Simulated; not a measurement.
Input file:

```yaml
crystal:
  periodic: [false, false, false]
  atoms:
    - {symbol: P, position_ang: [-0.018907, -0.273923, 1.058989]}
    - {symbol: B, position_ang: [-0.019740, 1.222009, 0.013385]}
    - {symbol: P, position_ang: [0.028224, -0.230756, -1.063679]}
    - {symbol: H, position_ang: [-0.074553, 2.401605, 0.000574]}
basis:
  gaussian: {orbitals: "6-31++G**"}
correlation: {active_space: {ras: {orbitals: [7, 0, 53], electrons: 14, max_holes: 2, max_particles: 2}, fixed_orbitals: true}}
scf: {lower_state_search: full}
output: {forces: true}
```

```sh
$ dft run in.yaml --threads 1 --pin off --events-out ev --progress --plain --max-ram 2393MiB
```

Log:

```
613 factors; integrals over basis functions are off by at most 1.2e-3 eV
mean field evaluation 1: about -19228.7912 eV, gradient 1.5e1 eV
mean field evaluation 2: about -19228.8545 eV, gradient 1.5e1 eV
mean field evaluation 4: about -19229.7819 eV, gradient 2.2e0 eV
mean field evaluation 8: about -19229.8046 eV, gradient 7.9e-4 eV
mean field -19229.80462196 eV, -706.6822854271 hartree, gradient 3.3e-6 eV, S^2 0.000000; 0 other end points of the search recorded, 0 dependent functions left out
reference -19229.80462196 eV, -706.6822854271 hartree; 18, 18 occupied and 53, 53 virtual orbitals, 613 factors
state -19237.68475945 eV, -706.9718751387 hartree
the calculation of the forces begins
Total energy: -19237.68475945 eV, -706.9718751387 hartree
Atom 0 at    -0.018907    -0.273923     1.058989 Å, force     0.038316    -0.117302    -0.730658 eV/Å
Atom 1 at    -0.019740     1.222009     0.013385 Å, force    -0.116404     0.850856     0.128270 eV/Å
Atom 2 at     0.028224    -0.230756    -1.063679 Å, force     0.018676    -0.530072     0.513878 eV/Å
Atom 3 at    -0.074553     2.401605     0.000574 Å, force     0.059412    -0.203482     0.088510 eV/Å
Dipole moment:     0.000743    -0.004536     0.001561 e Å
```

Natural occupations: 1.9817 1.9742 1.9687 1.9645 1.9563 1.9525 1.9418 0.0461 0.0368 0.0231 0.0215 0.0183 0.0153 0.0104 0.0086 0.0085 0.0082 0.0069 0.0065 0.0055 0.0050 0.0045 0.0041 0.0036.

Forces (eV/Å):
```
P    0.038 -0.117 -0.731
B   -0.116  0.851  0.128
P    0.019 -0.530  0.514
H    0.059 -0.203  0.089
```

Ran on 1 thread of Intel Xeon, shared host: 13 s wall, 0.62 GiB peak host memory.
